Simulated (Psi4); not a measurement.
A dimer, CH4 ··· Br2 (SMILES C and BrBr); the first 5 atoms form monomer A.

```
7

C      0.0000     0.0000     0.0000
H     -0.3701    -0.1305     1.0160
H      0.2449     1.0483    -0.1653
H     -0.7672    -0.3096    -0.7084
H      0.8923    -0.6081    -0.1423
Br     5.4193    -3.3396    -0.0604
Br     3.4221    -2.1680    -0.1004
```

Q: What interaction energy does SAPT0/jun-cc-pVDZ, frozen core run with Psi4 1.11 give, and which attractive term is the largest?

A: Total -0.11 kcal/mol: electrostatics 0.06, exchange 0.79, induction -0.24, dispersion -0.72. The most attractive term is dispersion.
